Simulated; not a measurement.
Input file for the program: R-PBE/def2-TZVPP on C2H4O2 (SMILES COC=O), a point of a torsion scan.

Input:
```yaml
crystal:
  periodic: [false, false, false]
  atoms:
    - {symbol: C, position_ang: [-1.02655000, -0.16746155, 0.03754772]}
    - {symbol: O, position_ang: [0.28333728, -0.69207551, -0.17162709]}
    - {symbol: C, position_ang: [1.30130504, 0.14580299, -0.06821712]}
    - {symbol: O, position_ang: [1.30910725, 1.20703999, 0.48039812]}
    - {symbol: H, position_ang: [-1.47878142, 0.04256331, -0.93271189]}
    - {symbol: H, position_ang: [-1.60521974, -0.92656943, 0.56033163]}
    - {symbol: H, position_ang: [-0.97383884, 0.74634080, 0.63209349]}
    - {symbol: H, position_ang: [2.19975125, -0.34524273, -0.48046740]}
basis:
  gaussian:
    orbitals: def2-TZVPP
hamiltonian:
  xc: {name: PBE}
scf: {lower_state_search: off}
```

The head of its log:

```
WARN dft: RAYON_NUM_THREADS=1 ignored (pool sized by the plan → 1); use --threads N
Functional definition: PBE
these checks for a lower state are left out or cut short: stability, starts, cluster_reference, orbital_swaps, neighbouring_geometries, increment
integrals: 0.07 GiB planned
898 factors; their error is unknown
mean field: 0.61 GiB planned
mean field evaluation 1: about -6220.8317 eV, gradient 6.5e1 eV
mean field evaluation 2: about -6203.5442 eV, gradient 1.1e2 eV
```

Q: Predict the final total energy.

A: -228.8992 hartree.
